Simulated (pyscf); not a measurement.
Optimised with ωB97X-D3(BJ)/def2-SVP in PySCF.

cyclic H₄O₂Si₂ (SMILES O1[SiH2]O[SiH2]1) + F–C•(F)–F → cyclic CH₃F₃O₂Si₂ (SMILES FC(F)(F)[SiH]1O[SiH2]O1) + H•
Surface: doublet. Broken: H–Si. Formed: C–Si. Give ΔE‡ and ΔE from ωB97M-D3(BJ)/def2-TZVP, relative to the separated reactants.

ΔE‡ = 19.0 kcal/mol, ΔE = +8.0 kcal/mol. Zero-point energy shifts the barrier by -1.4 kcal/mol. It is a substitution at Si, with an imaginary mode of 396i cm⁻¹. On the reactant side the descent ends in a loose complex of the two reactants, 2.2 kcal/mol under the separated species and 20.8 kcal/mol under the saddle at ωB97X-D3(BJ)/def2-TZVP. On the product side the descent ends in a loose complex of the two products, 0.2 kcal/mol under the separated species and 10.9 kcal/mol under the saddle at ωB97X-D3(BJ)/def2-TZVP. Both four-membered rings are closed by Si–O bonds; their two Si atoms sit close to each other across the ring. One saddle was located; it need not be the lowest between these sides. The angle at the attacked Si is 68° (front-side attack).
